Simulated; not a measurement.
## Strength of the C–C bond: C6H12 → C3H7 + C3H5

Species: C6H12 (4-methyl-1-pentene) `C=CCC(C)C`, singlet; C3H7 (methylethyl) `C[CH]C`, doublet; C3H5 `[CH2]C=C`, doublet. 

Shapes, held fixed at every level: PBE0-D4/def2-TZVP. Flexible molecules stand in one conformer, not always the lowest. Programs: an electronic-structure code. Electronic energies: no zero-point or thermal term.

```
               level                    kind  ΔE (kJ/mol)
       HF/def2-TZVPP            Hartree–Fock       +173.6
   PBE-D4/def2-TZVPP                     GGA       +303.1
r2SCAN-D4/def2-TZVPP                meta-GGA       +275.4
  PBE0-D4/def2-TZVPP           global hybrid       +304.3
  wB97M-V/def2-TZVPP  range-separated hybrid       +323.5
  wB97X-V/def2-TZVPP  range-separated hybrid       +321.8
   B2PLYP/def2-TZVPP           double hybrid       +299.9
```

B2PLYP/def2-TZVPP gives ΔE = +299.9 kJ/mol; the levels span +173.6 to +323.5. The median of the levels is +303.1. Hartree–Fock misses the correlation of the pair that is broken and comes out low. No measured value is set beside it here. Spin contamination: C3H5 (⟨S²⟩ up to 0.95). Open shells run unrestricted unless RO is named.

Timing: 23 timed runs behind this (inputs of 8 to 18 atoms) took 2.4 s to 6.4 min of wall time each (median 4.9 s), on 2 threads of AMD EPYC 7R13 (where recorded), plus one NVIDIA H100 GPU for 7 of the runs. Some hosts and some GPUs were shared, so the times are rough. The program was a development build.
